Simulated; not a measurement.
The gradient vanishes at this geometry of CH2F2 (point group C2v).

```xyz
5

C      0.0634     0.0000     0.0448
H      0.0247     0.0000     1.1459
H      1.0886     0.0000    -0.3587
F     -0.5884     1.1141    -0.4160
F     -0.5884    -1.1141    -0.4160
```
Charge 0, spin multiplicity 1.

### Question
A frequency calculation with PBE/def2-TZVP, restricted follows. What does it show?

### Answer
Minimum. Harmonic wavenumbers (cm⁻¹): 507, 1038, 1076, 1141, 1218, 1402 (the lowest ones).
